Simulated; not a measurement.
Basis-set extrapolation for C$_{4}$H$_{4}$O$_{2}$, SMILES `C=C1CC(=O)O1` (PBE0-D4/def2-TZVP geometry, frozen core, the Gaussian-basis code of the program). Multiplicity 1, RHF reference.

```
                      def2-TZVPP   def2-QZVPP
                 HF  -303.610433  -303.623564
    MP2 correlation    -1.086144    -1.163187
CCSD(T) correlation    -1.156516      not run
```

Energies in hartree. Use E(X) = E(∞) + A·exp(−7.88·√X) for Hartree–Fock and E(X) = E(∞) + B·X^(−2.97) for correlation, with X = 3 and 4, and add CCSD(T) minus MP2 of the smaller set to the MP2 limit.

Problem. What is the CCSD(T) energy at the basis-set limit?

Solution. HF limit: -303.623564 + (-0.013131) × 0.13774 = -303.62537. MP2 limit: -1.163187 + (-0.077043) × 0.74074 = -1.22026. Higher-order term: -1.156516 − (-1.086144) = -0.07037. Total: -304.91600 hartree, 391.3 kJ/mol below CCSD(T)/def2-TZVPP.

Wall-clock times of runs on this molecule (10 atoms): PBE0-D4/def2-TZVPP single point, 2.5 s; CCSD(T)/def2-TZVPP single point, 2.9 min. They ran on 4 threads of Arm Neoverse V1. The hosts were shared, so the times are rough. The program was a development build.
